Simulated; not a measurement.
in.yaml

```yaml
crystal:
  periodic: [false, false, false]
  atoms:
    - {symbol: C, position_ang: [0.000000, 0.000000, 0.000000]}
    - {symbol: Li, position_ang: [0.000000, 0.000000, 2.011200]}
basis:
  gaussian: {orbitals: x2c-TZVPPall}
total_charge: -1
correlation: {method: fic_mrcisd_q, electrons: outside_noble_gas, active_space: {window: {electrons: 2, orbitals: 2}, states: [{multiplicity: 1, weights: [1, 1]}], root: 2}}
scf: {omitted_lower_state_checks: [cluster_reference]}
```

```sh
$ dft run in.yaml --threads 1 --pin off --events-out ev --progress --plain --max-ram 2393MiB
```

(1) One thing in this input was set wrong on purpose, beside settings that are merely unusual. What is the gravest fault, and what does the program do?

Results:

(1) Root beyond the states. How the run ends: refused.
```
Error: the active space averages no state 2, counted from zero
```

The calculation behind this (2 atoms in its input) lasted 0.03 s of wall time on one thread of Arm Neoverse V2. The host was shared with other jobs. The program was a development build.
